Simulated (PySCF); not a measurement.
Gas-phase reaction: Si2H6 + 2 C3H4 (cyclic) = 2 CH3SiH + C4H6 (cyclic)

Method: PySCF energies plus ideal-gas RRHO corrections (1 bar). † marks an energy on the PBE0/def2-TZVP geometry and frequencies; other levels use their own. CCSD(T) freezes the core. 6-31G* has spherical d functions here. All species are closed-shell singlets. B3LYP is the form with VWN-RPA correlation. CH3SiH: computed as isolated molecules; such fragments, hydroxides, amides, oligomers or adducts are transient or little studied in the gas. CCSD(T) isn't extrapolated to the basis-set limit; its ΔH°(298 K) is -58.1 kJ in def2-SVP and -67.2 kJ in def2-TZVPP. The harmonic model lacks anharmonicity and excited electronic states, which grow with temperature; levels with a mode under 35 cm⁻¹ are left out. Internal rotation in Si2H6, CH3SiH is treated as a harmonic vibration of one conformer, which makes the entropy rough.

ΔH° and ΔS° at 298 K: B3LYP/6-31G* -70 kJ, 22 J/K; CCSD(T)/def2-TZVPP† -67 kJ, 25 J/K; HF/6-31G* -85 kJ, 22 J/K; HF/def2-TZVP† -57 kJ, 25 J/K.

Task: With the heat capacities included, give log10 K (1 bar) at 500, 800, 1000, 1400, 1600 K from B3LYP/6-31G*, CCSD(T)/def2-TZVPP†, HF/6-31G*, HF/def2-TZVP†.

Result: 
| T (K) | B3LYP/6-31G* | CCSD(T)/def2-TZVPP† | HF/6-31G* | HF/def2-TZVP† |
|---|---|---|---|---|
| 500 | 8.4 | 8.3 | 10.0 | 7.2 |
| 800 | 5.5 | 5.6 | 6.6 | 4.9 |
| 1000 | 4.5 | 4.6 | 5.4 | 4.1 |
| 1400 | 3.4 | 3.5 | 4.0 | 3.1 |
| 1600 | 3.0 | 3.1 | 3.5 | 2.8 |
